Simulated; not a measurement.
Reaction: C2H6O (SMILES CCO) → C2H5O (SMILES [CH2]CO, doublet) + H (doublet) (the C-H bond breaks)
Each species at its own B3LYP-D3(BJ)/def2-TZVP minimum, one conformer.

Total energies in hartree. UHF or UKS for unpaired electrons; spin-orbit terms are left out. Cores are frozen in correlated methods. No relativity. Where a partner has so few electrons that a lower coupled-cluster level is exact, that level stands in.

```tsv
species	HF/cc-pVTZ	CCSD(T)/cc-pVTZ	HF/cc-pVQZ	CCSD(T)/cc-pVQZ	CCSD(T)/cc-pVDZ	CCSDT(Q)/cc-pVDZ
1: C2H6O (SMILES OCC)	-154.14243	-154.79527	-154.15422	-154.84492	-154.62297	-154.62460
2: C2H5O (SMILES OC[CH2], doublet)	-153.50816	-154.12077	-153.51994	-154.16940	-153.95376	-153.95544
3: H (doublet)	-0.49981	-0.49981	-0.49995	-0.49995	-0.49928	-0.49928
```

Task: Work out the bond dissociation energy (enthalpy at 298 K, B3LYP-D3(BJ) rigid-rotor harmonic-oscillator terms) in kcal/mol: take Hartree-Fock from cc-pVQZ, extrapolate the CCSD(T) correlation energy as X^-3 (X = 3, 4), and add CCSDT(Q) - CCSD(T) in cc-pVDZ. The further terms named in the bracket sum to -0.01263 hartree. 1 hartree = 627.51 kcal/mol.

Result: 
Species 1: correlation (64·(-0.69070) - 27·(-0.65284))/37 = -0.71833; step -0.00163; E1 = -154.15422 + (-0.71833) + (-0.00163) = -154.87418
Species 2: correlation (64·(-0.64946) - 27·(-0.61261))/37 = -0.67635; step -0.00168; E2 = -153.51994 + (-0.67635) + (-0.00168) = -154.19797
Species 3: correlation (64·(0.00000) - 27·(0.00000))/37 = 0.00000; step +0.00000; E3 = -0.49995 + (0.00000) + (+0.00000) = -0.49995
-1·E1 +1·E2 +1·E3 -0.01263 = 0.16363 hartree = 102.7 kcal/mol.
